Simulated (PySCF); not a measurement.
**`Cc1cnn[nH]1`, C₃H₅N₃**

Molfile (atoms numbered from 1):
```
C3H5N3
     RDKit          3D

 11 11  0  0  0  0  0  0  0  0999 V2000
   -1.4261    0.0960   -0.4275 C   0  0  0  0  0  0  0  0  0  0  0  0
   -0.0076    0.0472   -0.0047 C   0  0  0  0  0  0  0  0  0  0  0  0
    0.9223    1.0226    0.2858 C   0  0  0  0  0  0  0  0  0  0  0  0
    2.0799    0.4219    0.6240 N   0  0  0  0  0  0  0  0  0  0  0  0
    1.9350   -0.8425    0.5648 N   0  0  0  0  0  0  0  0  0  0  0  0
    0.6840   -1.1049    0.1876 N   0  0  0  0  0  0  0  0  0  0  0  0
   -1.7480    1.1302   -0.5102 H   0  0  0  0  0  0  0  0  0  0  0  0
   -1.5563   -0.3904   -1.3943 H   0  0  0  0  0  0  0  0  0  0  0  0
   -2.0607   -0.4119    0.2987 H   0  0  0  0  0  0  0  0  0  0  0  0
    0.8238    2.0878    0.2700 H   0  0  0  0  0  0  0  0  0  0  0  0
    0.3592   -2.0532    0.0800 H   0  0  0  0  0  0  0  0  0  0  0  0
  1  2  1  0
  2  3  2  0
  3  4  1  0
  4  5  2  0
  5  6  1  0
  6  2  1  0
  1  7  1  0
  1  8  1  0
  1  9  1  0
  3 10  1  0
  6 11  1  0
M  END
```

Level of theory: GIAO KT3/pcSseg-1 magnetisability, rotational g tensor and spin-rotation constants, non-relativistic, gas phase (PySCF 2.14.0). Geometry: GFN2-xTB.

(1) What are the magnetisability and the molar susceptibility?

(2) Split it along the inertial axes a, b, c into diamagnetic and paramagnetic parts about the centre of mass, with the quadrupole moment.

(3) And the rotational g tensor?

Answers

(1) Isotropic -816 × 10⁻³⁰ J/T², or -49.1 × 10⁻⁶ cm³/mol; principal values -1284, -679, -484 × 10⁻³⁰ J/T², anisotropy 723 × 10⁻³⁰ J/T² (root of half the summed squared differences of the principal values). The susceptibility is in cgs units.

(2) 
```tsv
axis	χ (10⁻⁶ cm³/mol)	diamagnetic (10⁻⁶ cm³/mol)	paramagnetic (10⁻⁶ cm³/mol)	summed x² of all electrons (Å²)	quadrupole Θ (D Å)
a	-40.7	-195.3	154.6	87.7	-6.35
b	-29.3	-410.6	381.3	37.0	+7.89
c	-77.3	-529.1	451.7	9.1	-1.54
```
Anisotropies 2χaa − χbb − χcc = +25.2 and 2χbb − χaa − χcc = +59.5 × 10⁻⁶ cm³/mol. Θ is traceless in Buckingham's convention.

(3) 
| axis | rotational constant (GHz) | g | nuclear part | electronic part |
| --- | --- | --- | --- | --- |
| a | 9.5380 | -0.0776 | 0.6151 | -0.6927 |
| b | 3.5837 | -0.0625 | 0.5795 | -0.6420 |
| c | 2.6479 | +0.0205 | 0.5824 | -0.5619 |

Asymmetric top; isotopes 12C, 1H, 14N; no vibrational averaging.

Cost: the PySCF run behind this (11 atoms in its input) took 16 s of wall time on one thread of Arm Neoverse V1, with a peak memory of 0.46 GiB. The host was shared with other jobs.
